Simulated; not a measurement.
# CH₂BSi radical: an energy map over bond length B1–H5 and angle H5–B1–H4

A grid of calculations on CH₂BSi, SMILES BC#[Si], spin multiplicity 2, to see where the energy is lowest and how it rises around there.

Method: UHF/def2-TZVP; program: unnamed code.

### 1 Where the work starts

SMILES `BC#[Si]`, 5 atoms, charge 0, spin multiplicity 2.

Atoms are counted from 1 here; the program's logs count them from 0.

Bond lengths: B1–C2 1.456 Å, B1–H4 1.225 Å, B1–H5 1.225 Å, C2–Si3 1.733 Å. Angles: C2–B1–H4 121.4°, C2–B1–H5 121.3°, H4–B1–H5 117.3°, B1–C2–Si3 179.8°.

Geometry (Å):

```xyz
5
charge 0, multiplicity 2
B     0.4786   -0.3751   -0.2908
C    -0.5569    0.4326    0.3375
Si   -1.7869    1.3985    1.0850
H     0.2079   -1.4122   -0.8841
H     1.6573   -0.0438   -0.2476
```

This geometry comes from a loose relaxation at PBE in a small basis, which is not shown.

### 2 Geometry optimisation

input.yaml

```yaml
crystal:
  periodic: [false, false, false]
  atoms:
    - { symbol: B, position_ang: [0.478615, -0.375095, -0.290845] }
    - { symbol: C, position_ang: [-0.556908, 0.432607, 0.337479] }
    - { symbol: Si, position_ang: [-1.78694, 1.39846, 1.085009] }
    - { symbol: H, position_ang: [0.207887, -1.4122, -0.88408] }
    - { symbol: H, position_ang: [1.657347, -0.043771, -0.247554] }
magnetization:
  spin_polarized: true
  initial_magnetization: 1
basis:
  gaussian: { orbitals: def2-TZVP }
hamiltonian:
  xc: hf
output:
  forces: true
relax:
  f_tol: 0.003
  max_steps: 120
```

Command:

```
dft run input.yaml --threads 1 --pin off --max-ram 2560MiB --backend cpu --events-out ev --progress --plain --runs-dir out
```

Output:

```text
Warning: RAYON_NUM_THREADS=1 ignored (pool sized by the plan → 1); use --threads N
The last accepted step is kept in <dir> (removed where the run ends without a failure and the disk answers)
Engine: dft, aarch64-unknown-linux-gnu
Functional definition: HF
  exchange = exact_x
  correlation = 0
854 factors; their error is unknown
mean field evaluation 1: about -9589.7606 eV, gradient 2.2e1 eV
mean field evaluation 2: about -9591.8607 eV, gradient 1.6e1 eV
mean field evaluation 4: about -9593.4663 eV, gradient 7.5e-1 eV
mean field evaluation 8: about -9593.4839 eV, gradient 8.4e-2 eV
mean field evaluation 16: about -9593.6494 eV, gradient 1.9e-5 eV
mean field evaluation 32: about -9592.9558 eV, gradient 8.0e-1 eV
mean field evaluation 64: about -9593.6303 eV, gradient 3.0e-1 eV
mean field evaluation 96: about -9592.2899 eV, gradient 5.8e0 eV
mean field evaluation 128: about -9590.0149 eV, gradient 7.9e0 eV
mean field evaluation 160: about -9592.8753 eV, gradient 7.1e-1 eV
mean field evaluation 192: about -9592.0137 eV, gradient 9.7e-2 eV
mean field -9593.64939878 eV, -352.5601125960 hartree, gradient 3.9e-5 eV, S^2 0.761467; 3 other end points of the search recorded, 0 dependent functions left out
the calculation of the forces begins
reference -9593.64939878 eV, -352.5601125960 hartree; 14, 13 occupied and 97, 98 virtual orbitals, 854 factors
relax step   1: F+E_penalty+E_count = -9593.64939878 eV  Δ(F+E_penalty+E_count) = +0.000e0 eV  max|allowed force component| = 1.846e0 eV/Å  Δτ_max = 0.0000 Å  (379 SCF iters, accepted)
these checks for a lower state are left out or cut short: starts, cluster_reference, orbital_swaps, neighbouring_geometries, increment
854 factors; their error is unknown
mean field -9593.72987249 eV, -352.5630699504 hartree, gradient 3.8e-5 eV, S^2 0.760479; 1 other end points of the search recorded, 0 dependent functions left out
the calculation of the forces begins
reference -9593.72987249 eV, -352.5630699504 hartree; 14, 13 occupied and 97, 98 virtual orbitals, 854 factors
relax step   2: F+E_penalty+E_count = -9593.72987249 eV  Δ(F+E_penalty+E_count) = -8.047e-2 eV  max|allowed force component| = 8.298e-1 eV/Å  Δτ_max = 0.0320 Å  (120 SCF iters, accepted)
these checks for a lower state are left out or cut short: starts, cluster_reference, orbital_swaps, neighbouring_geometries, increment
854 factors; their error is unknown
mean field -9593.74289688 eV, -352.5635485877 hartree, gradient 3.2e-5 eV, S^2 0.760128; 1 other end points of the search recorded, 0 dependent functions left out
the calculation of the forces begins
reference -9593.74289688 eV, -352.5635485877 hartree; 14, 13 occupied and 97, 98 virtual orbitals, 854 factors
relax step   3: F+E_penalty+E_count = -9593.74289688 eV  Δ(F+E_penalty+E_count) = -1.302e-2 eV  max|allowed force component| = 6.182e-2 eV/Å  Δτ_max = 0.0133 Å  (113 SCF iters, accepted)
these checks for a lower state are left out or cut short: starts, cluster_reference, orbital_swaps, neighbouring_geometries, increment
854 factors; their error is unknown
mean field evaluation 224: about -9593.5777 eV, gradient 9.9e-4 eV
mean field -9593.74246693 eV, -352.5635327874 hartree, gradient 3.6e-5 eV, S^2 0.760139; 1 other end points of the search recorded, 0 dependent functions left out
the calculation of the forces begins
reference -9593.74246693 eV, -352.5635327874 hartree; 14, 13 occupied and 97, 98 virtual orbitals, 854 factors
relax step   4: F+E_penalty+E_count = -9593.74246693 eV  Δ(F+E_penalty+E_count) = +4.299e-4 eV  max|allowed force component| = 9.763e-2 eV/Å  Δτ_max = 0.0100 Å  (119 SCF iters, rejected (line search))
these checks for a lower state are left out or cut short: starts, cluster_reference, orbital_swaps, neighbouring_geometries, increment
854 factors; their error is unknown
mean field -9593.74301458 eV, -352.5635529131 hartree, gradient 3.6e-5 eV, S^2 0.760140; 1 other end points of the search recorded, 0 dependent functions left out
the calculation of the forces begins
reference -9593.74301458 eV, -352.5635529131 hartree; 14, 13 occupied and 97, 98 virtual orbitals, 854 factors
relax step   5: F+E_penalty+E_count = -9593.74301458 eV  Δ(F+E_penalty+E_count) = -1.177e-4 eV  max|allowed force component| = 1.254e-3 eV/Å  Δτ_max = 0.0022 Å  (116 SCF iters, accepted)
854 factors; their error is unknown
mean field evaluation 256: about -9593.7430 eV, gradient 1.7e-4 eV
mean field evaluation 288: about -9593.5216 eV, gradient 7.9e-1 eV
mean field evaluation 320: about -9592.9907 eV, gradient 4.3e-1 eV
mean field evaluation 352: about -9587.1506 eV, gradient 1.6e1 eV
mean field evaluation 384: about -9593.7032 eV, gradient 5.1e-1 eV
mean field evaluation 416: about -9591.2883 eV, gradient 8.3e-1 eV
mean field evaluation 448: about -9592.9677 eV, gradient 6.2e-1 eV
mean field -9593.74301458 eV, -352.5635529131 hartree, gradient 3.7e-5 eV, S^2 0.760140; 8 other end points of the search recorded, 0 dependent functions left out
the calculation of the forces begins
reference -9593.74301458 eV, -352.5635529131 hartree; 14, 13 occupied and 97, 98 virtual orbitals, 854 factors
Total energy: -9593.74301458 eV, -352.5635529131 hartree
Atom 0 at     0.490801    -0.383636    -0.297845 Å, force     0.000718    -0.000600    -0.000138 eV/Å
Atom 1 at    -0.564238     0.439833     0.342192 Å, force     0.000168     0.001254     0.000060 eV/Å
Atom 2 at    -1.756576     1.372823     1.065802 Å, force    -0.000129    -0.000867    -0.000184 eV/Å
Atom 3 at     0.199151    -1.388665    -0.868418 Å, force    -0.000714     0.000178     0.000219 eV/Å
Atom 4 at     1.630863    -0.040353    -0.241722 Å, force    -0.000043     0.000035     0.000043 eV/Å
Dipole moment:    -0.237763     0.185914     0.144170 e Å
```

Run time: 30 s. Hardware: 1 thread of Arm Neoverse V2, shared host; peak memory 0.23 GiB.

Relaxation path:

```csv
step,energy from step 1 (eV),largest force component (eV/Å)
1,0.0000,1.8457
2,-0.0805,0.8298
3,-0.0935,0.0618
4,-0.0931,0.0976
5,-0.0936,0.0013
```

Close pairs (by a distance rule), those that changed most:

```csv
bond,before (Å),after (Å),change (Å)
C2–Si3,1.733,1.678,-0.055
B1–H5,1.225,1.192,-0.033
B1–H4,1.225,1.192,-0.033
B1–C2,1.456,1.484,+0.028
```

### 3 Plan of the scan

First coordinate, bond length B1–H5: 15 values from 1.001 to 1.550 Å. Second coordinate, angle H5–B1–H4: 15 values from 75.0 to 165.0 °.

Nothing else is relaxed (all other coordinates rigid). Energies count from the relaxed molecule at the same level.

Below, 3 of the grid's runs; all are launched alike.

### 4 Point bond length B1–H5 = 1.197 Å, angle H5–B1–H4 = 120.0°

input.yaml

```yaml
crystal:
  periodic: [false, false, false]
  atoms:
    - { symbol: B, position_ang: [0.490801, -0.383636, -0.297845] }
    - { symbol: C, position_ang: [-0.564238, 0.439833, 0.342192] }
    - { symbol: Si, position_ang: [-1.756576, 1.372823, 1.065802] }
    - { symbol: H, position_ang: [0.199151, -1.388665, -0.868418] }
    - { symbol: H, position_ang: [1.63548, -0.038248, -0.241061] }
magnetization:
  spin_polarized: true
  initial_magnetization: 1
basis:
  gaussian: { orbitals: def2-TZVP }
hamiltonian:
  xc: hf
output:
  forces: true
```

Command:

```
dft run input.yaml --threads 1 --pin off --max-ram 2560MiB --backend cpu --events-out ev --progress --plain --runs-dir out
```

Output:

```text
Warning: RAYON_NUM_THREADS=1 ignored (pool sized by the plan → 1); use --threads N
Engine: dft, aarch64-unknown-linux-gnu
Functional definition: HF
  exchange = exact_x
  correlation = 0
854 factors; their error is unknown
mean field evaluation 1: about -9590.0822 eV, gradient 2.2e1 eV
mean field evaluation 2: about -9592.2431 eV, gradient 1.4e1 eV
mean field evaluation 4: about -9593.5643 eV, gradient 7.0e-1 eV
mean field evaluation 8: about -9593.5778 eV, gradient 4.6e-2 eV
mean field evaluation 16: about -9593.2289 eV, gradient 4.0e0 eV
mean field evaluation 32: about -9593.0625 eV, gradient 5.8e-1 eV
mean field evaluation 64: about -9591.9844 eV, gradient 7.4e0 eV
mean field evaluation 96: about -9593.7027 eV, gradient 5.1e-1 eV
mean field evaluation 128: about -9590.8460 eV, gradient 3.7e0 eV
mean field evaluation 160: about -9593.5646 eV, gradient 6.9e-1 eV
mean field -9593.74270342 eV, -352.5635414783 hartree, gradient 3.6e-5 eV, S^2 0.760149; 6 other end points of the search recorded, 0 dependent functions left out
the calculation of the forces begins
reference -9593.74270342 eV, -352.5635414783 hartree; 14, 13 occupied and 97, 98 virtual orbitals, 854 factors
Total energy: -9593.74270342 eV, -352.5635414783 hartree
Atom 0 at     0.490801    -0.383636    -0.297845 Å, force     0.108261     0.035245     0.007263 eV/Å
Atom 1 at    -0.564238     0.439833     0.342192 Å, force     0.003916     0.001040    -0.000572 eV/Å
Atom 2 at    -1.756576     1.372823     1.065802 Å, force    -0.000159    -0.000900    -0.000200 eV/Å
Atom 3 at     0.199151    -1.388665    -0.868418 Å, force     0.004430     0.001495     0.000329 eV/Å
Atom 4 at     1.635480    -0.038248    -0.241061 Å, force    -0.116448    -0.036880    -0.006821 eV/Å
Dipole moment:    -0.239448     0.185779     0.144312 e Å
```

It took 7.9 s on 1 thread of Arm Neoverse V2, shared host; peak memory 0.22 GiB.

On the map this point reads 0.03 kJ/mol.

### 5 Point bond length B1–H5 = 1.001 Å, angle H5–B1–H4 = 107.1°

Changes to input.yaml since step 4:

```diff
@@ -7,3 +7,3 @@
     - { symbol: H, position_ang: [0.199151, -1.388665, -0.868418] }
-    - { symbol: H, position_ang: [1.63548, -0.038248, -0.241061] }
+    - { symbol: H, position_ang: [1.48413, -0.282446, -0.368962] }
 magnetization:
```

Command:

```
dft run input.yaml --threads 1 --pin off --max-ram 2560MiB --backend cpu --events-out ev --progress --plain --runs-dir out
```

Output:

```text
Warning: RAYON_NUM_THREADS=1 ignored (pool sized by the plan → 1); use --threads N
Engine: dft, aarch64-unknown-linux-gnu
Functional definition: HF
  exchange = exact_x
  correlation = 0
854 factors; their error is unknown
mean field evaluation 1: about -9589.3190 eV, gradient 2.1e1 eV
mean field evaluation 2: about -9591.5076 eV, gradient 1.4e1 eV
mean field evaluation 4: about -9592.8071 eV, gradient 8.0e-1 eV
mean field evaluation 8: about -9592.8284 eV, gradient 9.7e-2 eV
mean field evaluation 16: about -9592.9944 eV, gradient 2.6e-5 eV
mean field evaluation 32: about -9592.2778 eV, gradient 6.4e-1 eV
mean field evaluation 64: about -9592.9840 eV, gradient 2.7e-1 eV
mean field evaluation 96: about -9585.2049 eV, gradient 1.5e1 eV
mean field evaluation 128: about -9589.5061 eV, gradient 8.0e0 eV
mean field evaluation 160: about -9592.3891 eV, gradient 1.1e-1 eV
mean field -9592.99441202 eV, -352.5360422765 hartree, gradient 4.3e-5 eV, S^2 0.760507; 3 other end points of the search recorded, 0 dependent functions left out
the calculation of the forces begins
reference -9592.99441202 eV, -352.5360422765 hartree; 14, 13 occupied and 97, 98 virtual orbitals, 854 factors
Total energy: -9592.99441202 eV, -352.5360422765 hartree
Atom 0 at     0.490801    -0.383636    -0.297845 Å, force    -7.177185    -1.658720    -0.048336 eV/Å
Atom 1 at    -0.564238     0.439833     0.342192 Å, force     0.292442     0.106832     0.025066 eV/Å
Atom 2 at    -1.756576     1.372823     1.065802 Å, force     0.014759    -0.044534    -0.028612 eV/Å
Atom 3 at     0.199151    -1.388665    -0.868418 Å, force    -0.723111    -0.146841     0.007395 eV/Å
Atom 4 at     1.484130    -0.282446    -0.368962 Å, force     7.593094     1.743263     0.044486 eV/Å
Dipole moment:    -0.187799     0.206465     0.149968 e Å
```

It took 6.8 s on 1 thread of Arm Neoverse V2, shared host; peak memory 0.23 GiB.

Energy on the map's scale: 72 kJ/mol.

### 6 Grid point bond length B1–H5 = 1.158 Å, angle H5–B1–H4 = 139.2°

Changes to input.yaml since step 5:

```diff
@@ -7,3 +7,3 @@
     - { symbol: H, position_ang: [0.199151, -1.388665, -0.868418] }
-    - { symbol: H, position_ang: [1.48413, -0.282446, -0.368962] }
+    - { symbol: H, position_ang: [1.433927, 0.239258, -0.045893] }
 magnetization:
```

Command:

```
dft run input.yaml --threads 1 --pin off --max-ram 2560MiB --backend cpu --events-out ev --progress --plain --runs-dir out
```

Output:

```text
Warning: RAYON_NUM_THREADS=1 ignored (pool sized by the plan → 1); use --threads N
Engine: dft, aarch64-unknown-linux-gnu
Functional definition: HF
  exchange = exact_x
  correlation = 0
854 factors; their error is unknown
mean field evaluation 1: about -9589.5750 eV, gradient 2.2e1 eV
mean field evaluation 2: about -9591.7672 eV, gradient 1.5e1 eV
mean field evaluation 4: about -9593.2488 eV, gradient 8.4e-1 eV
mean field evaluation 8: about -9593.2787 eV, gradient 1.4e-1 eV
mean field evaluation 16: about -9589.7481 eV, gradient 2.2e1 eV
mean field evaluation 32: about -9592.5271 eV, gradient 1.1e0 eV
mean field evaluation 64: about -9593.4015 eV, gradient 5.2e-1 eV
mean field evaluation 96: about -9585.4846 eV, gradient 1.5e1 eV
mean field evaluation 128: about -9590.0808 eV, gradient 7.6e0 eV
mean field evaluation 160: about -9592.8831 eV, gradient 8.9e-1 eV
mean field -9593.44586293 eV, -352.5526327916 hartree, gradient 3.7e-5 eV, S^2 0.762389; 4 other end points of the search recorded, 0 dependent functions left out
the calculation of the forces begins
reference -9593.44586293 eV, -352.5526327916 hartree; 14, 13 occupied and 97, 98 virtual orbitals, 854 factors
Total energy: -9593.44586293 eV, -352.5526327916 hartree
Atom 0 at     0.490801    -0.383636    -0.297845 Å, force    -1.761655     0.635224     0.620499 eV/Å
Atom 1 at    -0.564238     0.439833     0.342192 Å, force    -0.535697    -0.473903    -0.216482 eV/Å
Atom 2 at    -1.756576     1.372823     1.065802 Å, force    -0.077497     0.142420     0.096893 eV/Å
Atom 3 at     0.199151    -1.388665    -0.868418 Å, force     0.674874     0.072938    -0.045742 eV/Å
Atom 4 at     1.433927     0.239258    -0.045893 Å, force     1.699974    -0.376679    -0.455167 eV/Å
Dipole moment:    -0.185976     0.137646     0.108020 e Å
```

Wall time 7.2 s (1 thread of Arm Neoverse V2, shared host); peak memory 0.23 GiB.

On the map this point reads 29 kJ/mol.

### 7 All points together

225 points were computed. Energies in kJ/mol, from the relaxed molecule at the same level:

```
angle H5–B1–H4 (°) ↓, bond length B1–H5 (Å) →  1.001  1.040  1.080  1.119  1.158  1.197  1.236  1.275  1.315  1.354  1.393  1.432  1.471  1.510  1.550
                                        165.0    213    185    164    150    141    136    135    136    140    146    154    162    172    183    195
                                        158.5    175    148    128    115    107    103    102    105    110    117    125    135    146    157    170
                                        152.1    141    115     96     83     76     73     73     77     82     90     99    110    121    133    147
                                        145.7    113     87     69     57     50     47     48     52     59     67     77     88    100    113    126
                                        139.2     90     65     46     35     29     27     28     32     39     48     58     70     82     96    110
                                        132.8     74     49     31     20     14     12     14     18     26     35     45     57     70     84     98
                                        126.4     64     39     21     10      5      3      5     10     17     27     37     50     63     76     91
                                        120.0     60     36     18      7      1      0      2      7     15     24     35     47     60     74     89
                                        113.5     63     38     21     10      4      3      5     10     18     27     38     50     63     77     92
                                        107.1     72     47     30     19     13     12     14     19     27     36     47     59     72     86    100
                                        100.7     88     63     45     34     28     27     29     34     41     50     61     73     86     99    114
                                         94.2    109     84     67     56     50     48     50     54     61     70     81     92    105    118    132
                                         87.8    137    112     94     82     76     74     76     80     87     96    106    117    129    142    156
                                         81.4    170    144    126    115    108    106    108    112    118    127    136    147    159    171    184
                                         75.0    207    182    164    152    146    143    144    148    154    162    172    182    193    205    217
```

On the same grid, largest force on an atom (eV/Å):

```tsv
angle H5–B1–H4 (°) ↓, bond length B1–H5 (Å) →	1.001	1.040	1.080	1.119	1.158	1.197	1.236	1.275	1.315	1.354	1.393	1.432	1.471	1.510	1.550
165.0	9.3	7.2	5.6	4.8	4.3	4.2	4.2	4.3	4.5	4.7	4.8	5.0	5.1	5.1	5.2
158.5	8.9	6.9	5.2	4.2	3.7	3.6	3.6	3.8	4.0	4.2	4.3	4.5	4.6	4.7	4.7
152.1	8.6	6.5	4.8	3.7	3.1	2.9	3.0	3.2	3.4	3.7	3.8	4.0	4.1	4.2	4.3
145.7	8.3	6.2	4.5	3.2	2.5	2.3	2.4	2.7	3.0	3.2	3.4	3.6	3.7	3.8	3.9
139.2	8.1	5.9	4.1	2.8	2.0	1.7	1.9	2.2	2.5	2.8	3.1	3.4	3.6	3.7	3.8
132.8	7.9	5.7	3.9	2.5	1.5	1.1	1.4	1.8	2.3	2.7	3.1	3.4	3.6	3.7	3.9
126.4	7.8	5.6	3.7	2.2	1.1	0.5	1.0	1.7	2.3	2.7	3.1	3.4	3.6	3.8	3.9
120.0	7.7	5.5	3.7	2.2	0.9	0.1	1.0	1.7	2.3	2.7	3.1	3.4	3.6	3.8	3.9
113.5	7.7	5.5	3.7	2.2	1.0	0.5	1.1	1.7	2.3	2.7	3.1	3.4	3.6	3.8	3.9
107.1	7.8	5.6	3.8	2.4	1.3	1.0	1.4	1.9	2.4	2.8	3.1	3.4	3.6	3.8	3.9
100.7	7.9	5.8	4.0	2.6	1.7	1.4	1.7	2.2	2.6	2.9	3.2	3.5	3.7	3.8	3.9
94.2	8.1	6.0	4.3	3.0	2.1	1.8	2.0	2.4	2.8	3.1	3.4	3.6	3.7	3.8	3.9
87.8	8.3	6.2	4.5	3.3	2.6	2.3	2.3	2.6	3.0	3.3	3.5	3.7	3.8	3.8	3.9
81.4	8.5	6.5	4.9	3.7	3.0	2.7	2.7	2.9	3.1	3.3	3.5	3.7	3.8	3.8	3.8
75.0	8.7	6.7	5.1	4.0	3.4	3.0	3.0	3.1	3.3	3.5	3.6	3.7	3.8	3.8	3.7
```

The dipole moment (D) at each point:

```csv
"angle H5–B1–H4 (°) ↓, bond length B1–H5 (Å) →",1.001,1.040,1.080,1.119,1.158,1.197,1.236,1.275,1.315,1.354,1.393,1.432,1.471,1.510,1.550
165.0,0.57,0.52,0.47,0.42,0.38,0.33,0.29,0.25,0.22,0.19,0.18,0.17,0.18,0.21,0.24
158.5,0.76,0.73,0.70,0.68,0.66,0.64,0.62,0.61,0.60,0.60,0.61,0.62,0.64,0.66,0.69
152.1,0.91,0.90,0.89,0.89,0.88,0.88,0.89,0.90,0.91,0.93,0.95,0.98,1.02,1.05,1.10
145.7,1.04,1.04,1.05,1.06,1.07,1.09,1.11,1.13,1.16,1.19,1.23,1.27,1.32,1.37,1.42
139.2,1.15,1.16,1.18,1.20,1.23,1.25,1.29,1.32,1.36,1.40,1.45,1.50,1.56,1.62,1.68
132.8,1.25,1.27,1.30,1.33,1.36,1.39,1.43,1.48,1.53,1.58,1.63,1.69,1.76,1.82,1.89
126.4,1.34,1.37,1.40,1.43,1.47,1.51,1.56,1.61,1.66,1.72,1.78,1.85,1.92,1.99,2.07
120.0,1.42,1.45,1.48,1.52,1.57,1.61,1.66,1.72,1.78,1.84,1.91,1.98,2.05,2.13,2.21
113.5,1.48,1.51,1.55,1.60,1.64,1.69,1.75,1.80,1.87,1.93,2.01,2.08,2.16,2.24,2.33
107.1,1.52,1.56,1.60,1.64,1.69,1.74,1.80,1.86,1.93,2.00,2.07,2.15,2.23,2.32,2.41
100.7,1.54,1.57,1.62,1.66,1.71,1.77,1.83,1.89,1.96,2.03,2.11,2.19,2.28,2.36,2.46
94.2,1.52,1.56,1.60,1.65,1.70,1.75,1.81,1.88,1.95,2.03,2.11,2.19,2.28,2.37,2.46
87.8,1.46,1.50,1.54,1.58,1.64,1.69,1.75,1.82,1.89,1.97,2.05,2.14,2.22,2.32,2.41
81.4,1.35,1.38,1.42,1.46,1.51,1.57,1.63,1.69,1.77,1.85,1.93,2.01,2.10,2.19,2.29
75.0,1.17,1.20,1.23,1.27,1.32,1.37,1.43,1.49,1.56,1.64,1.72,1.80,1.89,1.98,2.06
```

### 8 What came out

| quantity | value |
| --- | --- |
| lowest point | bond length B1–H5 = 1.197 Å, angle H5–B1–H4 = 120.0°, 0.03 kJ/mol |
| highest computed point | bond length B1–H5 = 1.550 Å, angle H5–B1–H4 = 75.0°, 217 kJ/mol above the lowest |
| largest force on an atom (eV/Å) | 0.1 at bond length B1–H5 = 1.197 Å, angle H5–B1–H4 = 120.0° to 9.3 at bond length B1–H5 = 1.001 Å, angle H5–B1–H4 = 165.0°; 0.1 at the lowest point |
| dipole moment (D) | 0.17 at bond length B1–H5 = 1.432 Å, angle H5–B1–H4 = 165.0° to 2.46 at bond length B1–H5 = 1.550 Å, angle H5–B1–H4 = 94.2°; 1.61 at the lowest point |
| time for the whole task | 27 min on 1 thread, shared host |

What this shows: The lowest computed point is at bond length B1–H5 = 1.197 Å, angle H5–B1–H4 = 120.0°, 0.03 kJ/mol from the relaxed molecule at the same level. The grid is coarse, so the lowest point of the scanned range may lie between grid points; coordinates that were held can hide deeper minima. The grid shows no well of another kind. The highest computed point, bond length B1–H5 = 1.550 Å, angle H5–B1–H4 = 75.0°, lies 217 kJ/mol above the lowest. Round the minimum the two coordinates are nearly uncoupled.
